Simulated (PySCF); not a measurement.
Compound: C3HFO2.
Z-matrix (Å and degrees, PBE0-D3(BJ)/def2-SVP geometry), rows numbered from 1:
```
O 
C   1  1.1961
C   2  1.4661  1  150.26
O   3  1.3136  2  153.42  1    -0.31
C   3  1.3440  2   60.96  1   179.72
F   5  1.3039  2  151.64  3   179.76
H   4  0.9665  3  109.32  2    -0.32
```

Method: delta-SCF UKS SCAN, pcX-2 on the ionised atom, pcseg-1 elsewhere, spin-free X2C in PySCF 2.14.0. Each 1s hole has a ground state of its own, since the core basis sits on the ionised atom alone.

```json
{"ionised atom": "C2", "basis functions": "120", "E(ground) (Eh)": "-365.16722", "binding energy (eV)": "294.220"}
{"ionised atom": "C3", "basis functions": "120", "E(ground) (Eh)": "-365.16673", "binding energy (eV)": "293.910"}
{"ionised atom": "C5", "basis functions": "120", "E(ground) (Eh)": "-365.16778", "binding energy (eV)": "294.151"}
{"ionised atom": "O1", "basis functions": "120", "E(ground) (Eh)": "-365.18534", "binding energy (eV)": "537.797"}
{"ionised atom": "O4", "basis functions": "120", "E(ground) (Eh)": "-365.18636", "binding energy (eV)": "541.177"}
{"ionised atom": "F6", "basis functions": "120", "E(ground) (Eh)": "-365.20654", "binding energy (eV)": "694.212"}
```

Question: Fill in the total energy of each core-ionised state.

Answer: With binding energy = E(ionised) − E(ground) and 27.2114 eV a hartree:

| atom | binding energy (Eh) | E(ionised) (Eh) |
| --- | --- | --- |
| C2 | 10.8124 | -354.3548 |
| C3 | 10.8010 | -354.3657 |
| C5 | 10.8098 | -354.3579 |
| O1 | 19.7637 | -345.4217 |
| O4 | 19.8879 | -345.2985 |
| F6 | 25.5118 | -339.6947 |

Question: How much do the ground-state energies differ, and what would follow from using one of them for all holes?

Answer: They run from -365.2065 Eh (core basis on F6) to -365.1667 Eh (on C3), 0.0398 Eh or 1.08 eV apart, for one and the same state in different bases and grids. Pairing the ion of C3 with the ground state of F6 would put its binding energy 1.08 eV too high.

The listed C 1s values span 0.31 eV, from C3 (bonded to O and 2 C (aromatic in the SMILES)) to C2 (bonded to O (double bond) and 2 C (aromatic in the SMILES)). The widest gap between neighbouring values is 0.24 eV, between 293.91 and 294.15 eV. Summing the Pauling electronegativity differences to the bonded atoms, each weighted by its formal bond order, gives +0.89 for the lowest site and +1.78 for the highest; no listed site has a larger sum than the highest.

Only 1s holes are shown. Geometry: PBE0-D3(BJ)/def2-SVP, one conformer, isolated molecule.

Cost: the PySCF run behind this (7 atoms in its input) took 27 s of wall time on one thread (processor not recorded).
